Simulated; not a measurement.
We consider Sb2O3 (Pccn, No. 56), described by PBEsol (plane waves, PAW).

Run with plane-wave cutoff 520 eV, 8×6×4 k mesh (along the axes of the cell as run), Fermi–Dirac smearing 0.01 eV, scalar-relativistic PAW data made under PBE.

A third-order Birch–Murnaghan fit to the energies gives V0 = 16.425 Å³/atom, B0 = 25.5 GPa, B′ = 9.4.

```
V (Å³/atom)  P (GPa)
-----------  -------
15.768             ?
16.097             ?
16.425         0.002
16.754             ?
17.082             ?
```

**Question.** Estimate the withheld pressures from this fit; the answers are the runs' own values.

**Answer.** 
- 15.768, P (GPa): 1.255
- 16.097, P (GPa): 0.566
- 16.754, P (GPa): -0.459
- 17.082, P (GPa): -0.827

The formula P = (3/2) B0 (x^(7/3) − x^(5/3)) [1 + (3/4)(B′ − 4)(x^(2/3) − 1)] with x = V0/V meets the computed pressures within 0.01 GPa when these rounded values are put in.

Shape and atoms are relaxed at each volume.

Note: the relaxation could not lower the start's symmetry, so the cell can be a saddle point above a distorted one.

Spin–orbit coupling is not included.

Cost on a shared machine: very roughly 80 core-minutes.
